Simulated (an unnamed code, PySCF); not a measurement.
System: C₂H₉BN₂ (charge 0, singlet). SMILES: CCB(N)N
Geometry from a B3LYP-D3(BJ)/def2-TZVP (unnamed code) optimisation:
```xyz
14

C      1.9339    -0.3855    -0.5848
C      0.9890     0.3923     0.3352
B     -0.5655     0.1044     0.1620
N     -1.4889     0.7970     0.9885
N     -1.0249    -0.8277    -0.8005
H      2.9805    -0.1317    -0.4037
H      1.8341    -1.4643    -0.4391
H      1.7288    -0.1746    -1.6376
H      1.2607     0.1966     1.3794
H      1.1569     1.4673     0.1985
H     -1.1946     1.4633     1.6795
H     -2.4863     0.6783     0.9485
H     -0.3994    -1.3339    -1.4002
H     -1.9933    -1.0495    -0.9541
```
Charge 0, spin multiplicity 1.


Wanted: enthalpy of formation at 298 K (from the atomisation energy, B3LYP-D3(BJ)/def2-TZVP harmonic zero-point and thermal terms from PySCF, and the atoms' enthalpies of formation in the G2/97 table, which holds older values for B and Si; no spin-orbit terms, and no core term in the frozen-core levels), in kJ/mol. Valence correlation only, unless marked. Open shells are spin-unrestricted. Spin-orbit coupling is left out. Non-relativistic. The coupled-cluster limit lacks core correlation, which all-electron functionals hold. CBS(X,Y): correlation extrapolated as X^-3; Hartree-Fock from the larger set.

| level | program | enthalpy of formation at 298 K (kJ/mol) |
|---|---|---|
| HF/6-31G | unnamed code | 1363.1 |
| HF/cc-pVQZ | unnamed code | 1160.3 |

### Question
Predict the CCSD(T)/CBS(cc-pVTZ,cc-pVQZ) result (unnamed code).

### Answer
-264.2 kJ/mol, so HF/cc-pVQZ differs from it by 1424.5 kJ/mol.
